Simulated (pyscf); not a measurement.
AgH + H₃Si–SH → HS–Ag + silane (SiH₄) (four-centre exchange; singlet surface; Ag–H, S–Si broken, Ag–S, H–Si formed). Single points on ωB97X-D3(BJ)/def2-SVP structures (PySCF, gas phase). Energies in eV from the separated reactants.

| level | barrier | reaction energy |
|---|---|---|
| ωB97X-D3(BJ)/def2-TZVP | 0.03 | -0.36 |
| PBE/def2-TZVP | -0.01 | -0.22 |
| r²SCAN/def2-TZVP | -0.12 | -0.24 |
| B3LYP-D3(BJ)/def2-TZVP | 0.22 | -0.29 |
| PBE0-D3(BJ)/def2-TZVP | 0.13 | -0.27 |
| M06-2X/def2-TZVP | 0.65 | -0.41 |

On the reactant side the descent ends in an adduct with a Ag–S contact, 1.02 eV under the separated species and 1.05 eV under the saddle at ωB97X-D3(BJ)/def2-TZVP. On the product side the descent ends in an adduct with a Ag–Si, Ag–H contact, 0.75 eV under the separated species and 1.14 eV under the saddle at ωB97X-D3(BJ)/def2-TZVP. At PBE, r²SCAN the saddle lies under the separated reactants, which points to a path from their complex (located at ωB97X-D3(BJ) alone). What is counted as formed (Ag–S) is already present as a longer contact in the reactant adduct; forming that adduct is a step of its own. What is counted as broken (Ag–H) persists as a longer contact in the product adduct; parting that adduct is a step of its own. One saddle was located; it need not be the lowest between these sides. Elements past Kr carry the def2 core potentials, without spin-orbit coupling.
